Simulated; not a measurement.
Input file for the program: R-PBE/def2-TZVPPD on C3H8 (SMILES CCC) with ghost functions, monomers drawn apart or pushed together. Files ending in .json are basis or fitting sets from the Basis Set Exchange.

Input:
```yaml
crystal:
  periodic: [false, false, false]
  atoms:
    - {symbol: C, position_ang: [1.18298204, -0.00187899, 5.03284571]}
    - {symbol: C, position_ang: [-0.29985450, 0.36015224, 5.06433425]}
    - {symbol: C, position_ang: [-1.19995555, -0.82049828, 4.70862919]}
    - {symbol: H, position_ang: [1.81170547, 0.85624845, 5.27971252]}
    - {symbol: H, position_ang: [1.40399865, -0.79361481, 5.75309091]}
    - {symbol: H, position_ang: [1.47182576, -0.36423372, 4.04406285]}
    - {symbol: H, position_ang: [-0.48998925, 1.18657479, 4.37055453]}
    - {symbol: H, position_ang: [-0.56516466, 0.73998952, 6.05563545]}
    - {symbol: H, position_ang: [-2.25546023, -0.54065476, 4.72478825]}
    - {symbol: H, position_ang: [-0.96179995, -1.20149582, 3.71338633]}
    - {symbol: H, position_ang: [-1.06280732, -1.64027088, 5.41828764]}
basis:
  gaussian:
    orbitals: def2-TZVPPD.json
    ghost_atoms:
      - {symbol: N, position_ang: [0.29598717, 0.12897206, 0.48378762]}
      - {symbol: H, position_ang: [0.13375224, 0.82385738, 1.20355977]}
      - {symbol: H, position_ang: [0.96485550, 0.52019505, -0.16961120]}
      - {symbol: H, position_ang: [-0.57747096, 0.00290596, -0.01482641]}
hamiltonian:
  xc: {name: PBE}
scf: {lower_state_search: off}
```

**Question.** What total energy does the run end on?

**Answer.** -119.0037 hartree.

**Question.** How many basis functions does it have, and what does it roughly cost on one machine?

**Answer.** 335 functions; about 6 core-seconds (a rough figure).
